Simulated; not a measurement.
in.yaml

```yaml
crystal:
  periodic: [false, false, false]
  atoms:
    - {symbol: Cl, position_ang: [0.000000, -0.088841, 1.659008]}
    - {symbol: B, position_ang: [0.000000, 0.424315, 0.000000]}
    - {symbol: Cl, position_ang: [0.000000, -0.088841, -1.659008]}
    - {symbol: H, position_ang: [0.000000, 1.698628, 0.000000]}
basis:
  gaussian: {orbitals: cc-pVDZ}
total_charge: 1
magnetization: {spin_polarized: false, initial_magnetization: 1}
correlation: {active_space: {ras: {orbitals: [8, 1, 35], electrons: 14, max_holes: 2, max_particles: 2}, fixed_orbitals: true}}
scf: {lower_state_search: full}
```

```sh
$ dft run in.yaml --threads 1 --pin off --events-out ev --progress --plain --max-ram 2393MiB
```

Problem. One thing in this input was set wrong on purpose, beside settings that are merely unusual. What is the gravest fault, and what does the program do?

Solution. Electron count of the space is wrong. How the run ends: stopped by an error.
```
563 factors; integrals over basis functions are off by at most 1.3e-3 eV
mean field evaluation 1: about -25684.2440 eV, gradient 1.7e1 eV
mean field evaluation 2: about -25684.3074 eV, gradient 1.7e1 eV
mean field evaluation 4: about -25685.4877 eV, gradient 2.0e0 eV
mean field evaluation 8: about -25685.5186 eV, gradient 3.9e-1 eV
mean field evaluation 16: about -25685.5242 eV, gradient 3.0e-6 eV
mean field evaluation 32: about -25586.6068 eV, gradient 3.4e2 eV
mean field evaluation 64: about -25685.5240 eV, gradient 1.3e-1 eV
mean field evaluation 96: about -25685.4867 eV, gradient 1.1e0 eV
mean field evaluation 128: about -25685.4633 eV, gradient 2.0e-1 eV
mean field evaluation 160: about -25685.4762 eV, gradient 2.3e-1 eV
mean field evaluation 192: about -25684.1484 eV, gradient 1.3e0 eV
mean field evaluation 224: about -25685.5234 eV, gradient 1.8e-1 eV
mean field -25685.52424751 eV, -943.9256058222 hartree, gradient 3.0e-6 eV, S^2 0.750000; 11 other end points of the search recorded, 0 dependent functions left out
reference -25685.52424751 eV, -943.9256058222 hartree; 20, 19 occupied and 35, 36 virtual orbitals, 563 factors
Error: 14 electrons in 44 orbitals form no window around the highest filled level of the reference
```

Time and hardware: the run behind this (4 atoms in its input) lasted 2.2 s of wall time on one thread of Arm Neoverse V2. The host was shared, so the time is rough. The program was a development build.
